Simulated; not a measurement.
Input for the program: R-CCSD(T)/aug-cc-pVTZ on NH3 (SMILES N).

Input:
```yaml
crystal:
  periodic: [false, false, false]
  atoms:
    - {symbol: N, position_ang: [-0.07682120, -0.11839229, -0.35457497]}
    - {symbol: H, position_ang: [0.88079986, 0.15030491, -0.54933606]}
    - {symbol: H, position_ang: [-0.65972011, 0.69039443, -0.53695089]}
    - {symbol: H, position_ang: [-0.13922695, -0.31914769, 0.63667078]}
basis:
  gaussian:
    orbitals: aug-cc-pVTZ
magnetization: {spin_polarized: false}
correlation: {method: ccsd_t, electrons: outside_noble_gas}
scf: {lower_state_search: off}
```

The head of its log:

```
WARN dft: RAYON_NUM_THREADS=1 ignored (pool sized by the plan → 1); use --threads N
Functional definition: HF
these checks for a lower state are left out or cut short: stability, starts, cluster_reference, orbital_swaps, neighbouring_geometries, increment
integrals: 0.16 GiB planned
638 factors; integrals over basis functions are off by at most 1.0e-3 eV
mean field: 0.14 GiB planned
mean field evaluation 1: about -1527.8280 eV, gradient 3.2e1 eV
mean field evaluation 2: about -1527.8282 eV, gradient 3.2e1 eV
mean field evaluation 4: about -1529.8194 eV, gradient 1.6e0 eV
mean field evaluation 8: about -1529.8313 eV, gradient 7.4e-4 eV
mean field -1529.83127895 eV, -56.2202625445 hartree, gradient 1.0e-6 eV, S^2 0.000000; 0 other end points of the search recorded, 0 dependent functions left out
1 core orbitals not correlated
reference -1529.83127895 eV, -56.2202625445 hartree; 4, 4 occupied and 110, 110 virtual orbitals, 638 factors
```

Problem. Predict the final total energy.

Solution. -56.4805 hartree (reference determinant -56.2203, T1 diagnostic 0.008).
